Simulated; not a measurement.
Geometry (Å), basis def2-QZVPPD:
```xyz
2

C      0.00000     0.00000    -0.63123
N      0.00000     0.00000     0.54106
```

Output of a run of the program:

```
Functional definition: HF
integrals: 0.21 GiB planned
754 factors; integrals over basis functions are off by at most 1.1e-3 eV
mean field: 0.24 GiB planned
mean field evaluation 1: about -2487.4372 eV, gradient 5.6e1 eV
mean field evaluation 2: about -2487.4406 eV, gradient 5.6e1 eV
mean field evaluation 4: about -2493.7966 eV, gradient 3.4e0 eV
mean field evaluation 8: about -2493.8488 eV, gradient 5.5e-1 eV
mean field evaluation 16: about -2493.9539 eV, gradient 2.7e0 eV
mean field evaluation 32: about -2493.8307 eV, gradient 1.0e0 eV
mean field evaluation 64: about -2493.8570 eV, gradient 2.7e-6 eV
mean field evaluation 96: about -2494.1747 eV, gradient 4.0e-1 eV
mean field evaluation 128: about -2494.1524 eV, gradient 2.0e-6 eV
mean field evaluation 160: about -2493.9213 eV, gradient 1.1e1 eV
mean field evaluation 192: about -2486.8220 eV, gradient 8.5e0 eV
mean field evaluation 224: about -2494.1291 eV, gradient 2.1e0 eV
mean field evaluation 256: about -2494.1524 eV, gradient 2.8e-3 eV
mean field -2494.31203968 eV, -91.6642767528 hartree, gradient 3.1e-6 eV, S^2 0.000000; 12 other end points of the search recorded, 0 dependent functions left out; unrestricted orbitals would lower it
mean field evaluation 288: about -2494.3087 eV, gradient 1.4e-1 eV
determinant -2494.31203968 eV, -91.6642767528 hartree, with singles and doubles -2503.88199396 eV, -92.0159660858 hartree
determinant -2494.15239666 eV, -91.6584099802 hartree, with singles and doubles -2502.02129634 eV, -91.9475867096 hartree
determinant -2493.85695284 eV, -91.6475526199 hartree, with singles and doubles -2504.90208689 eV, -92.0534538094 hartree
mean field evaluation 320: about -2494.3543 eV, gradient 3.3e0 eV
mean field evaluation 352: about -2497.5053 eV, gradient 2.7e-1 eV
mean field evaluation 384: about -2496.7196 eV, gradient 1.8e-1 eV
mean field evaluation 416: about -2495.8177 eV, gradient 1.5e-3 eV
unrestricted determinant -2497.50653386 eV, -91.7816722488 hartree, S^2 1.6195
2 core orbitals not correlated
reference -2493.85695284 eV, -91.6475526199 hartree; 4, 4 occupied and 120, 120 virtual orbitals, 754 factors
second order -11.24110934 eV of doubles, -0.00000000 eV of singles
coupled cluster: 0.44 GiB planned
cycle   1  -10.70494649 eV  change   -5.7e-1 eV  update   3.2e-2
cycle   2  -10.80665799 eV  change   -1.0e-1 eV  update   8.9e-3
cycle   3  -10.77771506 eV  change    2.9e-2 eV  update   5.4e-3
cycle   4  -10.77577557 eV  change    1.9e-3 eV  update   2.1e-3
cycle   5  -10.77773550 eV  change   -2.0e-3 eV  update   1.5e-3
cycle   6  -10.77717389 eV  change    5.6e-4 eV  update   6.0e-4
cycle   7  -10.77823253 eV  change   -1.1e-3 eV  update   2.4e-4
cycle   8  -10.77919456 eV  change   -9.6e-4 eV  update   1.3e-4
cycle   9  -10.77959785 eV  change   -4.0e-4 eV  update   5.4e-5
cycle  10  -10.77973857 eV  change   -1.4e-4 eV  update   1.5e-5
cycle  11  -10.77974401 eV  change   -5.4e-6 eV  update   3.7e-6
coupled cluster: 0.44 GiB planned
perturbative correction -1.14315377 eV, -0.0420101263 hartree
Total energy: -2505.77985062 eV, -92.0857110318 hartree
```

Write an input that produces this run.

This is not unique; one that fits is 
```yaml
crystal:
  periodic: [false, false, false]
  atoms:
    - {symbol: C, position_ang: [-0.00000000, -0.00000000, -0.63123354]}
    - {symbol: N, position_ang: [0.00000000, 0.00000000, 0.54105732]}
basis:
  gaussian:
    orbitals: def2-QZVPPD.json
total_charge: 1
magnetization: {spin_polarized: false}
correlation: {method: ccsd_t, electrons: outside_noble_gas}
``` A basis named .json is the Basis Set Exchange file of that set.

Keys are those of the program.
